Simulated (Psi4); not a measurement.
**Cl2 (chlorine): PBE0/6-311+G(d,p) (sweep point 7)**

Aim: the vertical electron affinity of Cl2 (chlorine) at PBE0/6-311+G** (sweep point 7), from 2 runs. 

The results are computed with Psi4 1.11.

4 further runs of the same task are left out: 4 set aside as unsound or not needed.

## 1. The structure to begin with

Cl2 has 2 atoms, charge 0, and is taken as a singlet. SMILES: `ClCl`. The coordinates come from a GFN2-xTB relaxation.

Bond lengths: Cl1–Cl2 2.016 Å.

## 2. A single-point energy at PBE0/6-311+G(d,p) (sweep point 7)

cl2.inp reads:

```
memory 1600 MB

molecule {
  0 1
  Cl     1.62488101    -0.54104749     0.83310466
  Cl    -1.62488101     0.54104749    -0.83310466
  units bohr
  symmetry c1
}

set {
  basis                6-311+G**
  puream               true
  scf_type             pk
  dft_radial_points    150
  dft_spherical_points 974
}

energy("pbe0")
```

Command:

```console
$ psi4 -i cl2.inp -o cl2.out -n 1
```

cl2.out:

```text
[...]
  Running in c1 symmetry.
[...]
  Nuclear repulsion =   75.873834040396886
[...]
  Multiplicity = 1
[...]
  Nalpha       = 17
  Nbeta        = 17
[...]
    Number of basis functions: 60
[...]
   @RKS iter   1:  -920.06067787282666   -6.26503e-02   3.52356e-03 ADIIS/DIIS
[...]
   @RKS iter   6:  -920.07316426961563   -3.51275e-08   1.34736e-07 DIIS
[...]
    Orbital Energies [Eh]
    ---------------------
    Doubly Occupied:
       1A   -101.789333     2A   -101.789333     3A     -9.595793
       4A     -9.595781     5A     -7.336655     6A     -7.336520
       7A     -7.321065     8A     -7.321065     9A     -7.321057
      10A     -7.321057    11A     -0.965864    12A     -0.797130
      13A     -0.493080    14A     -0.426823    15A     -0.426823
      16A     -0.326643    17A     -0.326643
[...]
  @RKS Final Energy:  -920.07316426961563
   => Energetics <=
    Nuclear Repulsion Energy =             75.8738340403968863
    One-Electron Energy =               -1420.9611261494189876
    Two-Electron Energy =                 467.3959078624190511
    DFT Exchange-Correlation Energy =     -42.3817800230124533
    Empirical Dispersion Energy =           0.0000000000000000
    VV10 Nonlocal Energy =                  0.0000000000000000
    Total Energy =                       -920.0731642696155177
[...]
 Multipole Moments:
 ------------------------------------------------------------------------------------
     Multipole            Electronic (a.u.)      Nuclear  (a.u.)        Total (a.u.)
 ------------------------------------------------------------------------------------
 L = 1.  Multiply by 2.5417464519 to convert [e a0] to [Debye]
 Dipole X            :         -0.0000000            0.0000000           -0.0000000
 Dipole Y            :         -0.0000000            0.0000000           -0.0000000
 Dipole Z            :         -0.0000000            0.0000000           -0.0000000
 Magnitude           :                                                    0.0000000
[...]
```

It took 5.1 s on 1 thread of Intel Xeon Platinum 8488C (Sapphire Rapids), shared host; peak memory 0.6 GiB.

## 3. The doublet anion at the same level

job.in reads:

```
memory 1600 MB

molecule {
  -1 2
  Cl     1.62488101    -0.54104749     0.83310466
  Cl    -1.62488101     0.54104749    -0.83310466
  units au
  symmetry c1
}

set basis 6-311+G**
set reference uks
set puream true
set scf_type pk
set dft_radial_points 150
set dft_spherical_points 974
set maxiter 150

E = energy("pbe0")
print_variables()
```

Command:

```console
$ psi4 job.in job.out -n 1
```

job.out:

```text
[...]
  Running in c1 symmetry.
[...]
  Nuclear repulsion =   75.873834040396886
[...]
  Multiplicity = 2
[...]
  Nalpha       = 18
  Nbeta        = 17
[...]
    Number of basis functions: 60
[...]
   @UKS iter   1:  -920.02919019789078   -3.11626e-02   6.79560e-03 ADIIS/DIIS
[...]
   @UKS iter   7:  -920.11508072416825   -3.59598e-08   7.34859e-07 DIIS
[...]
   @S^2 Observed:                7.518206942E-01
[...]
    Orbital Energies [Eh]
    ---------------------
    Alpha Occupied:
       1A   -101.486958     2A   -101.486957     3A     -9.298177
       4A     -9.298160     5A     -7.037543     6A     -7.037416
       7A     -7.024813     8A     -7.024813     9A     -7.024812
      10A     -7.024812    11A     -0.695175    12A     -0.535683
      13A     -0.240402    14A     -0.167575    15A     -0.167575
      16A     -0.067870    17A     -0.067870    18A      0.041276
    Alpha Virtual:
      19A      0.193062    20A      0.201323    21A      0.223037
      22A      0.223037    23A      0.248649    24A      0.248649
      25A      0.249689    26A      0.335314    27A      0.604070
[...]
  @UKS Final Energy:  -920.11508072416825
   => Energetics <=
    Nuclear Repulsion Energy =             75.8738340403968863
    One-Electron Energy =               -1430.7131789968905196
    Two-Electron Energy =                 477.3404396109119716
    DFT Exchange-Correlation Energy =     -42.6161753785864619
    Empirical Dispersion Energy =           0.0000000000000000
    VV10 Nonlocal Energy =                  0.0000000000000000
    Total Energy =                       -920.1150807241682514
[...]
 Multipole Moments:
 ------------------------------------------------------------------------------------
     Multipole            Electronic (a.u.)      Nuclear  (a.u.)        Total (a.u.)
 ------------------------------------------------------------------------------------
 L = 1.  Multiply by 2.5417464519 to convert [e a0] to [Debye]
 Dipole X            :          0.0000000            0.0000000            0.0000000
 Dipole Y            :          0.0000000            0.0000000            0.0000000
 Dipole Z            :          0.0000000            0.0000000            0.0000000
 Magnitude           :                                                    0.0000000
[...]
```

Run time: 6.6 s. Hardware: 1 thread of Intel Xeon Platinum 8488C (Sapphire Rapids), shared host; peak memory 0.6 GiB.

## 4. Results

At PBE0/6-311+G** (sweep point 7):

| quantity | value |
| --- | --- |
| singlet Cl2: total energy | -920.07316 Eh |
| singlet Cl2: dipole moment | 0.00 D |
| singlet Cl2: HOMO energy | -8.89 eV |
| singlet Cl2: LUMO energy | -3.53 eV |
| singlet Cl2: HOMO–LUMO gap | 5.36 eV |
| doublet anion: total energy | -920.11508 Eh |
| doublet anion: HOMO energy (highest over α and β) | 1.12 eV |
| doublet anion: LUMO energy (lowest over α and β) | 3.99 eV |
| doublet anion: ⟨S²⟩ | 0.752 |
| vertical electron affinity (to the doublet anion) | 1.141 eV |

What this shows: At fixed nuclei the extra electron is bound by 1.14 eV (110 kJ/mol). The HOMO (doublet anion) lies at positive energy, 1.12 eV; only total energies tell whether the electron is bound.
